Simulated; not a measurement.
The gradient vanishes at this geometry of NH3 (point group D3h).

```xyz
4

N      0.0000     0.0000     0.0000
H      0.9970     0.0000     0.0000
H     -0.4985     0.8634     0.0000
H     -0.4985    -0.8634     0.0000
```
Charge 0, spin multiplicity 1.

Question: A frequency calculation with CAM-B3LYP/def2-TZVP, restricted follows. What does it show?

Answer: First-order saddle, 777i cm⁻¹. Vibrational wavenumbers (cm⁻¹): 777i, 1580, 1580, 3638, 3834, 3834. The lowest imaginary mode moves mainly H2, H3, H4. Stepping along it and relaxing lowers the energy by 17.02 kJ/mol: the bonds are kept, in a shape that is pyramidal, angles summing to 324° (that point against this one: sorted bond angles differing by up to 12°), and the point group is then C3v (minimum).
